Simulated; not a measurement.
One start relaxed at several levels (unnamed code in 6-31G; correlated levels with the program's default frozen cores; the program runs unrestricted): [LiF]+, multiplicity 2.

```xyz
2

Li    -0.4035    -0.3339    -0.5520
F      0.4035     0.3339     0.5520
```
Charge +1, spin multiplicity 2.

FCI started from a stationary point reached with frozen-core CCSD(T)/6-31G. Bonds are judged by distance (1.2 times the sum of covalent radii, 1.32 for bridging hydrogen, 1.5 where pieces are held stiffly; atoms across a flat four-ring of two O, N, S or halogen bridges, and doubly bridged s-block atoms, are not joined).

The multiplicity alone is fixed; the levels may sit in different spatial states.

```json
[
 {"level": "HF", "first stationary point": "minimum", "lowering from it (kcal/mol)": "0.0", "final structure": "same bonds", "point group": "C∞v", "F–Li bonds (Å)": "2.112", "lowest mode (cm⁻¹)": "270", "rough cost (core-s, shared machine)": "3"},
 {"level": "r2SCAN", "first stationary point": "minimum", "lowering from it (kcal/mol)": "0.0", "final structure": "same bonds", "point group": "C∞v", "F–Li bonds (Å)": "2.123", "lowest mode (cm⁻¹)": "276", "rough cost (core-s, shared machine)": "10"},
 {"level": "MP2", "first stationary point": "minimum", "lowering from it (kcal/mol)": "0.0", "final structure": "same bonds", "point group": "C∞v", "F–Li bonds (Å)": "2.119", "lowest mode (cm⁻¹)": "285", "rough cost (core-s, shared machine)": "4"},
 {"level": "CCSD(T)", "first stationary point": "minimum", "lowering from it (kcal/mol)": "0.0", "final structure": "same bonds", "point group": "C∞v", "F–Li bonds (Å)": "2.117", "lowest mode (cm⁻¹)": "288", "rough cost (core-s, shared machine)": "10"},
 {"level": "FCI", "first stationary point": "minimum", "lowering from it (kcal/mol)": "0.0", "final structure": "same bonds", "point group": "C∞v", "F–Li bonds (Å)": "2.117", "lowest mode (cm⁻¹)": "288", "rough cost (core-s, shared machine)": "1000 (from a pre-relaxed start)"}
]
```

No other multiplicity that converged ends lower.
HF, r2SCAN: At the end point <S²> = 0.75.
MP2, CCSD(T): At the end point <S²> of the reference = 0.75.
MP2, CCSD(T), FCI: Frozen core orbitals: 1, fewer than the noble-gas cores hold.
FCI: Full CI is exact only within this basis and frozen core, and gives the lowest state of the symmetry of its starting determinant.
